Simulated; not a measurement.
A made-up structure of C$_{3}$H$_{5}$O (charge +1), closed shell:

C1  (-0.452, 0.431, -0.613)
C2  (0.792, 0.288, -0.014)
O3  (0.697, -0.664, 0.949)
C4  (-0.527, -0.540, 0.375)
H5  (-1.057, 1.008, -1.437)
H6  (1.014, 1.231, 0.497)
H7  (1.469, -0.109, -0.782)
H8  (-0.738, -1.492, -0.125)
H9  (-1.199, -0.152, 1.151)
(Å)

It is relaxed with PBE-D4/def2-SVP and then PBE0-D4/def2-TZVP. Atoms count as bonded within 1.22 times the sum of their covalent radii (H–H: 0.88 Å). The end point is not checked to be a true minimum.

Q: Does its bonding change? (Judge from chemistry; the calculation decides.)

A: The calculation gives: Yes. Formed: none; broken: C2–C4.

Where it ends: The first stage lowers the energy by 2.64 eV in 5 steps. It ends as C₃H₅O ([CH]1[CH2][O][CH2]1), total charge +1:
C1  (-0.418, 0.399, -0.568)
C2  (0.937, 0.394, -0.074)
O3  (0.646, -0.616, 0.878)
C4  (-0.692, -0.628, 0.407)
H5  (-0.978, 0.933, -1.330)
H6  (1.280, 1.354, 0.359)
H7  (1.701, 0.113, -0.825)
H8  (-1.025, -1.596, -0.014)
H9  (-1.451, -0.354, 1.166)
(Å)

Labels in which every atom is bracketed show which atoms are joined, not bond orders.

For scale, one of the runs: PBE0-D4/def2-TZVP relaxation, 154 basis functions, launched by `dft run in.yaml --threads 2 --pin off --events-out ev --progress --plain --max-ram 4352MiB`. The run took about 28 s on 2 CPU threads of an Intel Xeon Platinum 8259CL (shared host).
